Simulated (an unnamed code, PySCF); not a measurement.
**Smallest direct gap on the k points sampled of rock-salt MgSe at several levels of theory**

No measured value is used here.

```
level (code)            value (eV)  cell (Å³/atom)
---------------------  -----------  --------------
LDA (unnamed code)                  2.35           20.35
PBE (unnamed code)                     ?           20.35
revPBE (unnamed code)               2.38           21.39
PBE-D3(BJ) (unnamed code)              ?           19.94
rVV10 (unnamed code)                2.25           21.14
r²SCAN+SOC (unnamed code)           3.35           20.35
r²SCAN+rVV10 (unnamed code)            ?           20.28
HSE06-D3(BJ) (unnamed code)         3.95           19.36
PBE0-D3(BJ) (unnamed code)             ?           19.48
Hartree–Fock (unnamed code)        10.13           20.35
G0W0@HSE06 (unnamed code)           4.37           20.35
G0W0@PBE (PySCF)       3.80 ± 0.06           20.35
```

Q: Some entries are withheld; supply them.

A: 
- PBE (unnamed code), value (eV): 2.57
- PBE-D3(BJ) (unnamed code), value (eV): 2.71
- r²SCAN+rVV10 (unnamed code), value (eV): 3.48
- PBE0-D3(BJ) (unnamed code), value (eV): 4.56

At these levels the smallest gap is indirect and lower: LDA 1.65, PBE 1.82, revPBE 1.85, PBE-D3(BJ) 1.85, rVV10 1.67, r²SCAN+SOC 2.35, r²SCAN+rVV10 2.47, HSE06-D3(BJ) 2.76, PBE0-D3(BJ) 3.44, Hartree–Fock 8.64, G0W0@HSE06 3.60, G0W0@PBE 3.07 eV. Computed values are for a static lattice. Levels without +SOC have no spin–orbit coupling; where heavier elements are present it shifts gaps, mostly down, and can invert bands.  A ± on a computed value is a rough bar: the spread of its extrapolation, a floor set from checks against published values, or a statistical error. G0W0@HSE06: GW on a hybrid start was not checked against another program. Values are at the measured cell; revPBE at the level's own equilibrium cell; PBE-D3(BJ) at the level's own relaxed cell; rVV10 at the level's own relaxed cell; r²SCAN+rVV10 at the level's own equilibrium cell; HSE06-D3(BJ) at the level's own relaxed cell; PBE0-D3(BJ) at the level's own relaxed cell. Cutoffs and k meshes differ between the levels. The unnamed code's density-functional and Hartree–Fock values are scalar-relativistic unless marked +SOC, with PAW data made under PBE.
